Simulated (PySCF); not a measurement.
F2, triplet, at the geometry of the source list (a higher spin typed on purpose: for a closed-shell molecule this is an excited state).

Input for PySCF:
```python
from pyscf import gto, scf, dft

mol = gto.Mole()
mol.atom = '''
    F     0.70100000    0.00000000    0.00000000
    F    -0.70100000    0.00000000    0.00000000
'''
mol.basis = 'def2-svp'
mol.spin = 2
mol.verbose = 4
mol.build()

mf = dft.UKS(mol)
mf.xc = 'b3lyp'
mf.kernel()
```

Problem. What does this run give for the total energy, <S^2>, HOMO energy, dipole moment, Mulliken (on the basis functions themselves) charges in atom order, nuclear repulsion energy?

Solution. 
total energy: -199.2279 Eh
<S^2>: 2.005
HOMO energy: -7.51 eV
dipole moment: 0.00 D
Mulliken (on the basis functions themselves) charges in atom order: F1 0.00, F2 0.00
nuclear repulsion energy: 30.5730 Eh

These values belong to the state on which the SCF converged, which isn't shown to be the lowest.
